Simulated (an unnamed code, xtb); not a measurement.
Species: C$_{3}$H$_{7}$O, net charge 1, singlet state. It need not be the lowest isomer of its formula. 
Coordinates optimised at B3LYP-D3(BJ)/def2-TZVP (unnamed code):
```
C
O 1 1.2757
H 2 0.9771 1 114.57
C 1 1.4647 2 115.92 3 -177.94
H 4 1.0872 1 112.04 2 -17.43
H 4 1.0909 5 112.14 1 125.31
H 4 1.1002 5 108.66 6 117.02
C 1 1.4692 2 121.48 3 2.28
H 8 1.0895 1 113.34 2 -16.54
H 8 1.0914 9 110.84 1 124.85
H 8 1.0992 9 108.81 10 116.24
```
Charge +1, spin multiplicity 1.

Harmonic wavenumbers from GFN2-xTB (xtb, at its own minimum), cm⁻¹: 78, 143, 383, 467, 483, 693, 866, 898, 958, 1009, 1039, 1076, 1322, 1333, 1337, 1362, 1374, 1413, 1434, 1519, 2943, 2944, 3029, 3037, 3039, 3052, 3294.

Task: Give the harmonic wavenumbers at B3LYP-D3(BJ)/def2-TZVP (unnamed code, finite differences of forces, unscaled).

Result: 105, 138, 398, 484, 514, 722, 835, 928, 953, 1079, 1097, 1160, 1366, 1375, 1408, 1427, 1448, 1468, 1491, 1592, 3001, 3012, 3085, 3092, 3141, 3165, 3638 cm⁻¹. Zero-point energy 60.2 kcal/mol.

Task: From these and the geometry, give the ideal-gas thermochemistry at 298.15 K and 1 atm (rigid rotor, harmonic oscillator).

Result: Point group C1, rotational symmetry number 1. Rotational constants 9.834, 8.429, 4.805 GHz. S(trans) 38.15, S(rot) 24.20, S(vib) 9.48, S(elec, spin only) 0.00, S 71.8 cal/(mol K). H(298) - H(0) 3.96 kcal/mol; G - E(el) 42.8 kcal/mol.
